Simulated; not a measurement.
`Cc1ccco1` → 5 C• + 6 H• + O•  (atomization)

Isolated molecules relaxed with PBE0-D4/def2-TZVP; ΔE leaves out vibrations. CCSD(T)/CBS adds triple-zeta CCSD(T) − MP2 to the extrapolated MP2 energy (def2 sets, frozen cores). This one scheme is used for every species, atoms too. Open shells (•) are unrestricted, without spin–orbit coupling. Spin–orbit coupling would lower the free atoms: a little for C, O.

| species | CCSD(T)/CBS(def2) energy (Eh) |
| --- | --- |
| `Cc1ccco1` | -269.02256 |
| C• | -37.79194 |
| H• | -0.50000 |
| O• | -75.00631 |

(1) Work out ΔE.

Largest T1 diagnostic among the species: 0.013.

## Answers

(1) ΔE = 6 × (-0.50000) + 5 × (-37.79194) + (-75.00631) − (-269.02256) = 2.05655 Eh = +55.96 eV.

From BLYP to BHLYP (50 % exact exchange), in def2-TZVPP and without D4, ΔE moves by −1.77 eV: exact exchange takes away binding that semilocal exchange gives to molecules. Leaving LDA and LC-ωPBE aside and taking each functional with its dispersion term where it has one, the values, not all of them listed here, spread over 3.99 eV, from BHLYP-D4 to PBE-D4. LDA lies +7.38 eV from PBE without D4, its usual overbinding. At CCSD(T), def2-SVP lies −2.08 eV from the extrapolated value and def2-TZVPP −1.34 eV: correlation converges slowly with the basis, and small sets miss more of it in the bonded molecule than in its fragments.

For atomizations the MP2-based limit and the directly extrapolated one differ by several kJ/mol either way, and by 10 to 25 for some Ge, Se and Sn compounds, so smaller differences from it don't rank the levels.

Wall-clock times of runs on species here (12 atoms): PBE-D4/def2-TZVPP single point, 3.5 s on 2 threads; PBE0-D4/def2-TZVPP single point, 4 s on 2 threads; CCSD(T)/def2-SVP single point, 11 s on 2 threads; PBE0-D4/def2-TZVP vibrational analysis, 82 s on one NVIDIA H100 GPU, with 2 threads. The processor was AMD EPYC 7R13. The hosts and some GPUs were shared with other jobs. The program was a development build.
